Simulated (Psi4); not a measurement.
**BH3 (SMILES [H]B([H])[H]) at CISD/aug-cc-pVDZ-DK (DKH2)**

What is the vertical ionisation energy of BH3 at CISD/aug-cc-pVDZ-DK (DKH2)? The job is set up through a Python script.

Program for the calculation: Psi4 1.11.

6 further runs of the same task are left out: 2 that didn't finish, 4 set aside as unsound or not needed.

## 1. The system as given

The species is BH3 (4 atoms), meant as a singlet with charge 0. As SMILES, `[H]B([H])[H]`. The coordinates come from a GFN2-xTB relaxation.

Bond lengths: B1–H2 1.164 Å, B1–H3 1.165 Å, B1–H4 1.165 Å. Angles: H2–B1–H3 120.0°, H2–B1–H4 120.0°, H3–B1–H4 120.0°.

## 2. The energy at CISD/aug-cc-pVDZ-DK (DKH2)

The input, run.py:

```python
import psi4

psi4.set_memory(1600000000)
psi4.set_num_threads(1)
psi4.core.set_output_file('run.log', False)

geom = psi4.geometry("""
0 1
B
H 1 1.164325
H 1 1.164506 2 119.99004
H 1 1.16484 2 119.99968 3 -179.68184
units angstrom
symmetry c1
""")

psi4.set_options({
    'basis': 'aug-cc-pVDZ-DK',
    'scf_type': 'pk',
    'relativistic': 'dkh',
    'dkh_order': 2,
})

result = psi4.energy("cisd", molecule=geom)
print(f'cisd energy: {result:.10f} Eh')
for k, v in sorted(psi4.core.scalar_variables().items()):
    print(f'{k:45s} {v:18.10f}')
```

The run is started by

```bash
$ python run.py
```

run.log, cut to the lines that bear on the results:

```text
[...]
  Running in c1 symmetry.
[...]
  Nuclear repulsion =    7.603081197506819
[...]
  Multiplicity = 1
[...]
  Nalpha       = 4
  Nbeta        = 4
[...]
    Number of basis functions: 50
[...]
   @RHF iter   1:   -26.38774882646703   -7.23144e-01   1.77558e-03 ADIIS/DIIS
[...]
   @RHF iter   7:   -26.39637525579259   -1.41043e-11   7.10623e-09 DIIS
[...]
    Orbital Energies [Eh]
    ---------------------
    Doubly Occupied:
       1A     -7.612479     2A     -0.711231     3A     -0.501373
       4A     -0.501324
[...]
  @RHF Final Energy:   -26.39637525579259
   => Energetics <=
    Nuclear Repulsion Energy =              7.6030811975068193
    One-Electron Energy =                 -49.3460993503830139
    Two-Electron Energy =                  15.3466428970836049
    Total Energy =                        -26.3963752557925915
[...]
 Multipole Moments:
 ------------------------------------------------------------------------------------
     Multipole            Electronic (a.u.)      Nuclear  (a.u.)        Total (a.u.)
 ------------------------------------------------------------------------------------
 L = 1.  Multiply by 2.5417464519 to convert [e a0] to [Debye]
 Dipole X            :          0.0062752           -0.0045036            0.0017716
 Dipole Y            :          0.0002839           -0.0001413            0.0001426
 Dipole Z            :          0.0002986           -0.0001343            0.0001643
 Magnitude           :                                                    0.0017849
[...]
      * SCS-MP2 total energy:                  -26.504125856117
[...]
      * MP2 total energy:                      -26.493642210249
[...]
      * CISD total energy:                     -26.513747615361
[...]
```

The script printed:

```text
cisd energy: -26.5137476154 Eh
CISD CORRELATION ENERGY                            -0.1173723596
CISD OPPOSITE-SPIN CORRELATION ENERGY              -0.1062980942
CISD SAME-SPIN CORRELATION ENERGY                  -0.0110742651
CISD TOTAL ENERGY                                 -26.5137476154
CURRENT CORRELATION ENERGY                         -0.1173723596
CURRENT ENERGY                                    -26.5137476154
CURRENT REFERENCE ENERGY                          -26.3963752558
DD SOLVATION ENERGY                                 0.0000000000
HF KINETIC ENERGY                                  26.5053664960
HF POTENTIAL ENERGY                               -52.9017417518
HF TOTAL ENERGY                                   -26.3963752558
HF VIRIAL RATIO                                     1.9958879557
MP2 CORRELATION ENERGY                             -0.0972669545
MP2 DOUBLES ENERGY                                 -0.0972669545
MP2 OPPOSITE-SPIN CORRELATION ENERGY               -0.0869172487
MP2 SAME-SPIN CORRELATION ENERGY                   -0.0103497058
MP2 SINGLES ENERGY                                  0.0000000000
MP2 TOTAL ENERGY                                  -26.4936422102
NUCLEAR REPULSION ENERGY                            7.6030811975
ONE-ELECTRON ENERGY                               -49.3460993504
PCM POLARIZATION ENERGY                             0.0000000000
PE ENERGY                                           0.0000000000
SCF ITERATION ENERGY                              -26.3963752558
SCF ITERATIONS                                      7.0000000000
SCF TOTAL ENERGY                                  -26.3963752558
TWO-ELECTRON ENERGY                                15.3466428971
```

It took 3.9 s on 1 thread of Intel Xeon Platinum 8259CL at 2.50GHz (Skylake/Cascade Lake), shared host; peak memory 0.25 GiB.

## 3. The doublet cation

The input, job.py:

```python
import psi4

psi4.set_memory('1600 MB')
psi4.set_num_threads(1)
psi4.core.set_output_file('psi4.out', False)

geom = psi4.geometry("""
1 2
B      0.000060     0.000030    -0.001400
H      1.163870    -0.030320     0.015280
H     -0.555340     1.023410    -0.018650
H     -0.608600    -0.993120     0.004770
symmetry c1
""")

psi4.set_options({
    'basis': 'aug-cc-pVDZ-DK',
    'reference': 'rohf',
    'scf_type': 'pk',
    'relativistic': 'dkh',
    'dkh_order': 2,
})

e = psi4.energy('cisd')
print('E =', round(e, 9))
```

The run is started by

```bash
$ python job.py
```

psi4.out, cut to the lines that bear on the results:

```text
[...]
  Running in c1 symmetry.
[...]
  Nuclear repulsion =    7.603081907704702
[...]
  Multiplicity = 2
[...]
  Nalpha       = 4
  Nbeta        = 3
[...]
    Number of basis functions: 50
[...]
   @ROHF iter   1:   -25.89200819555056   -2.27403e-01   3.00190e-03 DIIS
[...]
   @ROHF iter  13:   -25.93187447121596   -4.54747e-12   3.40246e-09 DIIS
[...]
    Orbital Energies [Eh]
    ---------------------
    Doubly Occupied:
       1A     -8.007437     2A     -1.034883     3A     -0.830010
    Singly Occupied:
       4A     -0.697723
[...]
  @ROHF Final Energy:   -25.93187447121596
[...]
 Multipole Moments:
 ------------------------------------------------------------------------------------
     Multipole            Electronic (a.u.)      Nuclear  (a.u.)        Total (a.u.)
 ------------------------------------------------------------------------------------
 L = 1.  Multiply by 2.5417464519 to convert [e a0] to [Debye]
 Dipole X            :         -0.3083671           -0.0002010           -0.3085681
 Dipole Y            :         -0.5034243           -0.0000965           -0.5035208
 Dipole Z            :         -0.0028063            0.0045023            0.0016959
 Magnitude           :                                                    0.5905508
[...]
Warning: iopen=0,opentype!=closed. Making iopen=1
[...]
   ==> Energetics <==
    SCF energy =          -25.931874471215963
    Total CI energy =     -26.027957017012664
[...]
```

The script printed:

```text
E = -26.027957017
```

Wall time 17 s (1 thread of Intel Xeon Platinum 8259CL at 2.50GHz (Skylake/Cascade Lake), shared host); peak memory 0.25 GiB.

## 4. Summary of results

Level: CISD/aug-cc-pVDZ-DK (DKH2).

```
                                          quantity         value
                         singlet BH3: total energy  -26.51375 Eh
  singlet BH3: HOMO energy (Hartree–Fock orbitals)     -13.64 eV
  singlet BH3: LUMO energy (Hartree–Fock orbitals)       0.90 eV
singlet BH3: HOMO–LUMO gap (Hartree–Fock orbitals)      14.54 eV
                   singlet BH3: correlation energy    -117.4 mEh
                      doublet cation: total energy  -26.02796 Eh
                doublet cation: correlation energy     -96.1 mEh
vertical ionisation energy (to the doublet cation)     13.219 eV
```

**Reading.** Removing an electron at fixed nuclei costs 13.22 eV (305 kcal/mol).
